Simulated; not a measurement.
Input file for the program: R-B3LYP/def2-TZVPPD on SiH4 (SMILES [SiH4]). Files ending in .json are basis or fitting sets from the Basis Set Exchange.

Input:
```yaml
crystal:
  periodic: [false, false, false]
  atoms:
    - {symbol: Si, position_ang: [-0.29028373, -0.03819168, 0.13972223]}
    - {symbol: H, position_ang: [-0.54334832, -0.04653378, -1.32105871]}
    - {symbol: H, position_ang: [1.09635556, 0.41419037, 0.38738138]}
    - {symbol: H, position_ang: [-0.47525927, -1.40575667, 0.67126502]}
    - {symbol: H, position_ang: [-1.24275235, 0.88783668, 0.79035692]}
basis:
  gaussian:
    orbitals: def2-TZVPPD.json
hamiltonian:
  xc: {name: B3LYP}
scf: {lower_state_search: off}
```

The head of its log:

```
WARN dft: RAYON_NUM_THREADS=1 ignored (pool sized by the plan → 1); use --threads N
Functional definition: B3LYP
these checks for a lower state are left out or cut short: stability, starts, cluster_reference, orbital_swaps, neighbouring_geometries, increment
integrals: 0.02 GiB planned
551 factors; their error is unknown
mean field: 0.29 GiB planned
mean field evaluation 1: about -7943.0268 eV, gradient 1.1e1 eV
mean field evaluation 2: about -7943.3784 eV, gradient 5.2e0 eV
```

Task: Predict the final total energy.

Result: -291.9173 hartree.
